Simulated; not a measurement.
# What a trial cell of ReOs relaxes into

Level of theory: DFT PBE, scalar-relativistic, plane waves, PAW.

ReOs was placed on the caesium chloride structure type (Pm-3m, No. 221), with Re in place of Cs, Os in place of Cl, at a guessed volume.

Input of the last, converged step (default PAW datasets):

```yaml
crystal:
  lattice:
    - [3.104062365, 0.0, 0.0]
    - [0.0, 3.104062365, 0.0]
    - [0.0, 0.0, 3.104062365]
  atoms:
    - { symbol: Re, position: [0.0, 0.0, 0.0] }
    - { symbol: Os, position: [0.5, 0.5, 0.5] }
basis:
  ecutwfc: 420
kpoints:
  mp_grid: { grid: [18, 18, 18] }
hamiltonian:
  xc: pbe
scf:
  occupations: { method: gaussian, width: 0.1 }
output:
  forces: true
  stress: true
  eigenvalues: true
  write_density: true
  write_potential: true
  elf: true
  volumetric_format: npy
relax:
  adjacent_minimum: "off"
  f_tol: 0.01
  max_steps: 80
  cell: { stress_tol: 0.05 }
```

Launched as:

```bash
dft run input.yaml --threads 1 --pin off --max-ram 2560MiB --backend cpu --events-out ev --progress --plain --runs-dir out
```

The run took 32 s on 1 thread of AMD EPYC 7R43 64-Core Processor (Zen 3), on a shared host, peak memory 0.48 GiB.

End of the output:

```
SCF converged after 7 iterations
Free energy (F): -22251.368572 eV
Harris-Foulkes:  -22251.368572 eV  (|F-HF|=1.09e-11)
Internal energy: -22251.355742 eV  (E = F + TS)
E sigma→0 (E₀):  -22251.362157 eV
Entropy (-TS):   -0.012830 eV (-6.415 meV/atom)
Fermi energy:    24.437980 eV
--- Per-component energies (eV) ---
  E_band       = -168.135557
  E_kinetic    = 1101.401410
  E_local      = -1621.935050  (includes V_loc(G=0)·N_el)
  E_nonlocal   = 47.264944
  E_hartree    = 622.373295
  E_xc         = -669.669032
  E_vxc        = -586.810612  (∫ρ·V_xc dr)
  E_paw        = -17670.819927  (= ΣΔE_a)
  E_vpaw       = -352.802727  (= ΣTr[D̂ρ^β])
  E_aug_tail   = -0.000111  (compensation charges beyond the density's cutoff)
  E_ewald      = -4059.971272
  E_smearing   = -0.012830  (= −TS)
  E_closure    = 0.000000  (closes the sum)
  Σ components = -22251.368572   (vs F -22251.368572, Δ=0.00e0)
--- Forces (eV/Å), atoms counted from 1 ---
  atom   1  Re     0.00000000     0.00000000     0.00000000
  atom   2  Os     0.00000000     0.00000000     0.00000000
  max |Σ_I F_I| component: 8.41e-29 eV/Å
--- Stress (GPa, compression-positive) ---
       -0.001608       0.000000       0.000000
        0.000000      -0.001608       0.000000
        0.000000       0.000000      -0.001608
  P = ⅓ Tr σ = -0.0016 GPa (-0.016 kbar)
--- Relaxed structure (3 steps of the walk, 2 accepted, 1 SCFs on fresh bases) ---
  F+E_penalty+E_count = -22251.36857198 eV   max|allowed force component| = 4.207e-29 eV/Å   (the final SCF, on the basis selected at the relaxed cell)
  cell:  # Å, volume = 29.8720 Å³
    - [3.102807, 0.000000, 0.0]
    - [0.000000, 3.102807, 0.0]
    - [0.0, 0.0, 3.102807]
  atoms:
    - { symbol: Re, position: [0.000000, 0.000000, 0.000000] }
    - { symbol: Os, position: [0.500000, 0.500000, 0.500000] }
```

Total energies depend on the potentials used, so only differences within one code and one set of settings carry meaning.

The result has space group Pm-3m (No. 221). Re is coordinated by 8 Os at 2.69 Å and 6 Re at 3.10 Å; Os has 8 Re at 2.69 Å and 6 Os at 3.10 Å.

Against the elements it lies at 0.63 eV/atom. Energies over the elements count from the elements' standard structures at the same level, with no empirical corrections.

The k mesh leaves about 4 meV/atom of noise in metals. Spin–orbit coupling is left out.

Symmetry constrained the relaxation, so the result can be a saddle point.